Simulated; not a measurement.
Results of r²SCAN (PAW) for chalcopyrite CdSnAs2.

Run with plane-wave cutoff 560 eV, 8×8×8 k mesh, Fermi–Dirac smearing 0.01 eV, scalar-relativistic PAW data made under PBE.

A third-order Birch–Murnaghan fit to the energies gives V0 = 28.368 Å³/atom, B0 = 55.1 GPa, B′ = 4.5.

```csv
V (Å³/atom),P (GPa)
27.232,[?]
27.800,[?]
28.367,0.002
28.934,[?]
29.502,[?]
```

### Question
Estimate the withheld pressures from this fit; the answers are the runs' own values.

### Answer

- 27.232, P (GPa): 2.472
- 27.800, P (GPa): 1.166
- 28.934, P (GPa): -1.043
- 29.502, P (GPa): -1.976

The formula P = (3/2) B0 (x^(7/3) − x^(5/3)) [1 + (3/4)(B′ − 4)(x^(2/3) − 1)] with x = V0/V meets the computed pressures within 0.01 GPa when these rounded values are put in.

Shape and atoms are relaxed at each volume.

Note: the relaxation could not lower the start's symmetry, so the cell can be a saddle point above a distorted one; this level leaves the solid without a gap, although one is measured.

Spin–orbit coupling is not included.

Static lattice: no zero-point or thermal effects.
